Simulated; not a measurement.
in.yaml

```yaml
crystal:
  periodic: [false, false, false]
  atoms:
    - {symbol: Ga, position_ang: [0.044278, -0.322547, -0.002823]}
    - {symbol: F, position_ang: [-0.120596, 0.659490, -1.433758]}
    - {symbol: F, position_ang: [-0.043976, 0.627067, 1.443120]}
    - {symbol: H, position_ang: [0.039133, -1.938166, 0.018805]}
basis:
  gaussian: {orbitals: STO-3G}
hamiltonian: {xc: pbe0}
correlation: {active_space: {window: {electrons: 2, orbitals: 2}}}
scf: {lower_state_search: light}
```

```sh
$ dft run in.yaml --threads 1 --pin off --events-out ev --progress --plain --max-ram 2393MiB
```

Question: How does this run end?

Answer: Refused. The input was made wrong on purpose (active space on a functional), so the run isn't a sound calculation of what was asked.
```
Error: invalid value for `correlation.active_space`: it starts from restricted Hartree–Fock orbitals; set hamiltonian.xc: hf without magnetization.spin_polarized
```

Run time: the run behind this (4 atoms in its input) lasted 0.03 s of wall time on one thread of Arm Neoverse V2. The host was shared, and the program was a development build.
